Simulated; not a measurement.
# Rock-salt YN

Level of theory: PBE (plane waves, PAW).

Run with plane-wave cutoff 520 eV, 24×24×24 k mesh, perturbation theory, scalar-relativistic PAW data made under PBE.

Cell (relaxed at this level):

```yaml
crystal:
  lattice:
    - [0.00000, 2.45299, 2.45299]
    - [2.45299, 0.00000, 2.45299]
    - [2.45299, 2.45299, 0.00000]
  atoms:
    - { symbol: Y, position: [0.00000, 0.00000, 0.00000] }
    - { symbol: N, position: [0.50000, 0.50000, 0.50000] }
```

```json
{
  "TO(Γ) frequency": "172 cm⁻¹"
}
```

Computing time: very roughly 26 core-minutes.

The program is a first-principles code.
